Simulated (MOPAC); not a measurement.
# PM6 run of CH4N2S (thiourea)

What is the vertical ionisation energy of CH4N2S (thiourea) at PM6? 

The calculation is run with MOPAC 23.2.5.

3 further runs of the same task are left out: 3 set aside as unsound or not needed.

### 1 The molecule

CH4N2S has 8 atoms, charge 0, and is taken as a singlet. SMILES: `NC(N)=S`. The shape was relaxed beforehand at PM6. This is one conformer, not always the lowest.

Bond lengths: N1–C2 1.377 Å, C2–N3 1.377 Å, C2–S4 1.676 Å, N1–H5 1.014 Å, N1–H6 1.004 Å, N3–H7 1.014 Å, N3–H8 1.004 Å. Angles: N1–C2–N3 119.2°, N1–C2–S4 120.4°, N3–C2–S4 120.4°, C2–N1–H5 118.7°, C2–N1–H6 124.0°, C2–N3–H7 118.7°, C2–N3–H8 123.9°, H5–N1–H6 116.5°, H7–N3–H8 116.5°.

### 2 The harmonic vibrations at PM6

Contents of job.mop:

```
PM6 FORCE THERMO THREADS=1 AUX(PRECISION=6)
frequencies of CH4N2S

N 0.096843 1 1.172965 1 -0.320742 1
C -0.203532 1 -0.170694 1 -0.327620 1
N 0.161331 1 -0.946024 1 0.750123 1
S -1.003823 1 -0.854496 1 -1.632448 1
H -0.233209 1 1.750516 1 -1.086687 1
H 0.495161 1 1.654781 1 0.465487 1
H -0.002831 1 -1.946303 1 0.709386 1
H 0.717055 1 -0.613306 1 1.517886 1
```

Started as:

```bash
$ mopac job.mop
```

job.out:

```text
MOPAC v23.2.5
PM6 CALCULATION RESULTS
[...]
           Empirical Formula: C H4 N2 S  =     8 atoms
      MOLECULAR POINT GROUP   :   C2v
[...]
 DIPOLE           X         Y         Z       TOTAL
 POINT-CHG.    -3.006     5.122    -0.002     5.939
 HYBRID         0.182    -0.310    -0.001     0.360
 SUM           -2.824     4.812    -0.003     5.579
          GRADIENT NORM =   0.08821
[...]
          ZERO POINT ENERGY      33.226 KCAL/MOL
[...]
 FREQUENCY           255.31         N 1 -- H 6         +24.2% ( 84.4%)      0.7%
[...]
 FREQUENCY           329.95         N 1 -- C 2         +13.7% (175.4%)      0.3%
[...]
 FREQUENCY          2779.24         N 3 -- H 7         +46.4% ( 68.3%)     98.9%
[...]
 FREQUENCY          2781.89         N 1 -- H 5         +47.6% ( 69.4%)     99.0%
[...]
 FREQUENCY          2805.89         N 3 -- H 8         +45.7% ( 68.8%)     99.1%
[...]
 FREQUENCY          2815.00         N 1 -- H 6         +47.1% ( 69.5%)     99.2%
[...]
   TEMP. (K)   PARTITION FUNCTION   H.O.F.    ENTHALPY  HEAT CAPACITY ENTROPY
                                   KCAL/MOL   CAL/MOLE    CAL/K/MOL  CAL/K/MOL
 298.00  VIB.     0.3226D+01                  1417.8888    11.4567     7.0856
         ROT.     0.3286D+05                   888.2803     2.9808    23.6478
         INT.     0.1060D+06                  2306.1691    14.4375    30.7334
         TRA.     0.6420D+27                  1480.4672     4.9680    38.9023
         TOT.                        5.503    3786.6363    19.4055    69.6357
 200.00  VIB.     0.1585D+01                   489.4459     7.2758     3.3629
         ROT.     0.1807D+05                   596.1613     2.9808    22.4592
[...]
           FORCE CONSTANT IN CARTESIAN COORDINATES (Millidynes/A)
    ATOM   CHEMICAL       X               Y               Z
   NUMBER   SYMBOL  FORCE CONSTANT  FORCE CONSTANT  FORCE CONSTANT
      1       N       10.839982        7.954182        0.309265
      2       C       10.702103        9.314545        1.597221
      3       N        8.646825       10.147339        0.309265
      4       S        1.645623        3.861077        0.187459
      5       H        1.970922        3.390694        0.130947
      6       H        2.168557        3.259515        0.083518
      7       H        4.330925        1.030692        0.130946
      8       H        1.621464        3.806608        0.083518
[...]
 * JOB ENDED NORMALLY *
[...]
```

Wall time 0.14 s (1 thread of Arm Neoverse N1, shared host).

### 3 The doublet cation: the energy at PM6

Contents of mol.mop:

```
CHARGE=1 1SCF UHF DISP PM6 THREADS=1 AUX(PRECISION=6)
job CH4N2S

N 0.096843 1 1.172965 1 -0.320742 1
C -0.203532 1 -0.170694 1 -0.327620 1
N 0.161331 1 -0.946024 1 0.750123 1
S -1.003823 1 -0.854496 1 -1.632448 1
H -0.233209 1 1.750516 1 -1.086687 1
H 0.495161 1 1.654781 1 0.465487 1
H -0.002831 1 -1.946303 1 0.709386 1
H 0.717055 1 -0.613306 1 1.517886 1
```

Started as:

```bash
$ mopac mol.mop
```

mol.out:

```text
MOPAC v23.2.5
PM6 CALCULATION RESULTS
[...]
           Empirical Formula: C H4 N2 S  =     8 atoms
      MOLECULAR POINT GROUP   :   C2v
[...]
     SCF FIELD WAS ACHIEVED
[...]
                              SUM =        197.97235 KCAL/MOL = FINAL HEAT OF FORMATION
          TOTAL ENERGY            =       -702.37801 EV
          ELECTRONIC ENERGY       =      -2179.74444 EV
          CORE-CORE REPULSION     =       1477.36643 EV
          COSMO AREA              =        105.80 SQUARE ANGSTROMS
          COSMO VOLUME            =         90.58 CUBIC ANGSTROMS
          IONIZATION POTENTIAL    =         14.674237 EV
          ALPHA SOMO LUMO (EV)    =        -15.103 -5.966
          BETA  SOMO LUMO (EV)    =        -14.674 -7.993
          NO. OF ALPHA ELECTRONS  =         12
          NO. OF BETA  ELECTRONS  =         11
          MOLECULAR WEIGHT        =         76.1160         POINT GROUP:  C2v
[...]
                             CARTESIAN COORDINATES
   1    N        0.096843000     1.172965000    -0.320742000
   2    C       -0.203532000    -0.170694000    -0.327620000
   3    N        0.161331000    -0.946024000     0.750123000
   4    S       -1.003823000    -0.854496000    -1.632448000
   5    H       -0.233209000     1.750516000    -1.086687000
   6    H        0.495161000     1.654781000     0.465487000
   7    H       -0.002831000    -1.946303000     0.709386000
   8    H        0.717055000    -0.613306000     1.517886000
           Empirical Formula: C H4 N2 S  =     8 atoms
      MOLECULAR POINT GROUP   :   C2v
[...]
              NET ATOMIC CHARGES AND DIPOLE CONTRIBUTIONS
  ATOM NO.   TYPE          CHARGE      No. of ELECS.   s-Pop       p-Pop       d-Pop
    1          N          -0.390515        5.3905     1.44126     3.94925
    2          C           0.313753        3.6862     1.11357     2.57268
    3          N          -0.390525        5.3905     1.44133     3.94920
    4          S           0.262741        5.7373     1.96491     3.62593     0.14642
    5          H           0.303066        0.6969     0.69693
    6          H           0.299224        0.7008     0.70078
    7          H           0.303063        0.6969     0.69694
    8          H           0.299194        0.7008     0.70081
 DIPOLE           X         Y         Z       TOTAL
 POINT-CHG.     1.236     1.054     2.011     2.585
 HYBRID        -0.271    -0.232    -0.443     0.569
 SUM            0.965     0.822     1.568     2.017
[...]
                    (S**2)  =    0.761977
[...]
 * JOB ENDED NORMALLY *
[...]
```

It took 0.34 s on 1 thread of Arm Neoverse N1, shared host.

### 4 Summary of results

At PM6:

```
                                          quantity           value
                     run 2, PM6: heat of formation    5.5 kcal/mol
            run 2, PM6: lowest harmonic wavenumber        255 cm⁻¹
           run 2, PM6: highest harmonic wavenumber       2815 cm⁻¹
                     run 2, PM6: zero-point energy    139.0 kJ/mol
                      doublet cation: total energy    -25.81192 Eh
        doublet cation: HOMO energy (over α and β)       -14.67 eV
        doublet cation: LUMO energy (over α and β)        -7.99 eV
                 doublet cation: heat of formation  198.0 kcal/mol
                              doublet cation: ⟨S²⟩           0.762
vertical ionisation energy (to the doublet cation)        8.346 eV
```

Removing an electron at fixed nuclei costs 8.35 eV (805 kJ/mol). All 18 modes (run 2, PM6) are real, so the shape is a minimum at this level.
